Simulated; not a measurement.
Born–Oppenheimer molecular dynamics of AlClH$_{3}$N (6 atoms, charge 0, multiplicity 1). It starts at the highest image of a converged band. Of that band: The profile has 2 maxima (images 2, 6) with wells between them (image 3): this band takes more than one step, which may be the mechanism or a detour left from its start path. Neighbouring images differ by up to 2.1 eV, so the band resolves the path poorly. A vibrational analysis at the climbing image gives one clearly imaginary mode, 1359i cm⁻¹: a first-order saddle point.

Computed with RKS B3LYP-D4/6-31G*.

```yaml
ensemble: NVE (velocity Verlet)
time_step: 0.5 fs
steps_asked: 200
starting_velocities_drawn_for: 100 K
seed: 7470
```

Frames 1 fs apart, positions in Å.

Velocities at 60.0 fs (Å/ps):

```
Al -0.79 9.30 9.49
N 2.80 -0.75 -0.12
H 0.16 -14.46 10.19
H -10.92 -17.94 -49.69
H 57.32 -100.25 -109.99
Cl -1.83 -3.01 -2.92
```

```xyz
6
Properties=species:S:1:pos:R:3 time_fs=60.0 energy_less_start_eV=-1.738 T=3461
Al 0.431 0.420 -0.176
N 1.007 0.211 1.514
H 0.119 0.382 2.034
H 1.277 -0.663 1.991
H 1.564 1.388 -0.606
Cl -1.620 -0.008 -0.523
6
Properties=species:S:1:pos:R:3 time_fs=61.0 energy_less_start_eV=-1.873 T=3722
Al 0.430 0.429 -0.167
N 1.009 0.210 1.514
H 0.121 0.368 2.045
H 1.268 -0.679 1.939
H 1.621 1.289 -0.723
Cl -1.622 -0.011 -0.526
6
Properties=species:S:1:pos:R:3 time_fs=62.0 energy_less_start_eV=-1.984 T=3936
Al 0.430 0.439 -0.157
N 1.010 0.209 1.516
H 0.129 0.356 2.055
H 1.265 -0.697 1.885
H 1.674 1.190 -0.849
Cl -1.624 -0.013 -0.529
6
Properties=species:S:1:pos:R:3 time_fs=63.0 energy_less_start_eV=-2.045 T=4053
Al 0.430 0.448 -0.147
N 1.010 0.207 1.518
H 0.142 0.346 2.066
H 1.268 -0.718 1.829
H 1.719 1.089 -0.983
Cl -1.625 -0.016 -0.532
6
Properties=species:S:1:pos:R:3 time_fs=64.0 energy_less_start_eV=-2.042 T=4046
Al 0.430 0.458 -0.138
N 1.010 0.206 1.520
H 0.158 0.337 2.079
H 1.277 -0.742 1.774
H 1.753 0.985 -1.117
Cl -1.627 -0.019 -0.535
6
Properties=species:S:1:pos:R:3 time_fs=65.0 energy_less_start_eV=-1.973 T=3913
Al 0.431 0.468 -0.129
N 1.008 0.204 1.523
H 0.177 0.330 2.096
H 1.292 -0.767 1.718
H 1.771 0.877 -1.249
Cl -1.628 -0.022 -0.538
6
Properties=species:S:1:pos:R:3 time_fs=66.0 energy_less_start_eV=-1.859 T=3694
Al 0.432 0.477 -0.120
N 1.006 0.202 1.527
H 0.195 0.322 2.120
H 1.308 -0.788 1.662
H 1.773 0.766 -1.372
Cl -1.630 -0.025 -0.541
6
Properties=species:S:1:pos:R:3 time_fs=67.0 energy_less_start_eV=-1.728 T=3441
Al 0.434 0.487 -0.113
N 1.004 0.199 1.531
H 0.212 0.314 2.151
H 1.325 -0.799 1.606
H 1.758 0.652 -1.483
Cl -1.631 -0.027 -0.545
6
Properties=species:S:1:pos:R:3 time_fs=68.0 energy_less_start_eV=-1.599 T=3191
Al 0.436 0.497 -0.107
N 1.003 0.196 1.535
H 0.229 0.304 2.188
H 1.341 -0.800 1.552
H 1.726 0.539 -1.579
Cl -1.632 -0.029 -0.548
6
Properties=species:S:1:pos:R:3 time_fs=69.0 energy_less_start_eV=-1.481 T=2964
Al 0.439 0.506 -0.101
N 1.002 0.192 1.540
H 0.247 0.291 2.228
H 1.355 -0.789 1.503
H 1.677 0.427 -1.658
Cl -1.633 -0.032 -0.551
6
Properties=species:S:1:pos:R:3 time_fs=70.0 energy_less_start_eV=-1.380 T=2769
Al 0.441 0.515 -0.097
N 1.000 0.187 1.544
H 0.270 0.274 2.270
H 1.367 -0.771 1.459
H 1.613 0.318 -1.717
Cl -1.634 -0.034 -0.555
6
Properties=species:S:1:pos:R:3 time_fs=71.0 energy_less_start_eV=-1.302 T=2618
Al 0.444 0.523 -0.094
N 0.999 0.183 1.549
H 0.299 0.253 2.308
H 1.379 -0.750 1.423
H 1.535 0.214 -1.755
Cl -1.634 -0.036 -0.558
```

Of the whole run (100 fs, mean temperature of the second half 2556 K): The conserved energy stayed within 0.39 meV per atom of its start (net change -0.14 meV per atom), so the integration is sound. The system heated up, since it started high on the potential surface and ran downhill. A run of 0.1 ps of so small a system gives no equilibrium averages. The orbitals stay closed-shell, which can raise the energy where a bond breaks towards radicals; this wasn't checked here.

Run time: 6.6 min on 1 thread of Arm Neoverse V1, on a shared host, peak memory 0.11 GiB.
